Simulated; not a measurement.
Compare A (`OC1COC1`) with its isomer B (`COCC=O`).

Computed with an electronic-structure code on PBE0-D4/def2-TZVP structures; ΔE is electronic, products minus reactants. CCSD(T)/CBS is the MP2 limit (def2-TZVPP, def2-QZVPP) plus CCSD(T) − MP2 in def2-TZVPP, frozen cores. DFT in def2-TZVPP. B3LYP here is the variant with VWN-RPA as its local correlation; programs differ in this. One conformer a species, not always the lowest.

Which isomer does CCSD(T)/CBS put lower? Give the gap. (An estimate is asked.)

The program gave: B, by 8.5 kcal/mol.

Give E(B) − E(A) in kcal/mol with B3LYP, B3LYP-D4, HF/def2-TZVPP, CCSD(T)/def2-TZVPP, PBE0-D4, PBE-D4, CCSD/def2-TZVPP. (An estimate is asked.)

The program gave: B3LYP -12.5, B3LYP-D4 -12.2, HF/def2-TZVPP -14.1, CCSD(T)/def2-TZVPP -9.3, PBE0-D4 -6.6, PBE-D4 -8.6, CCSD/def2-TZVPP -9.1. None reverses the order clearly.

Largest T1 diagnostic: 0.013.

From PBE to PBE0 (25 % exact exchange), in def2-TZVPP and without D4, E(B) − E(A) moves by +2.1 kcal/mol. In def2-TZVPP, CCSD(T) changes the Hartree–Fock value by +4.9 kcal/mol (the triples alone add −0.2 kcal/mol) and MP2 changes it by +5.8 kcal/mol.

Wall times of runs on species here (11 atoms): PBE-D4/def2-TZVPP single point (2 runs), 1.2 to 2.2 s each; PBE0-D4/def2-TZVP vibrational analysis, 2 min. They ran on 4 threads of Intel Xeon Platinum 8581C (where recorded). Some hosts were shared, and the program was a development build.
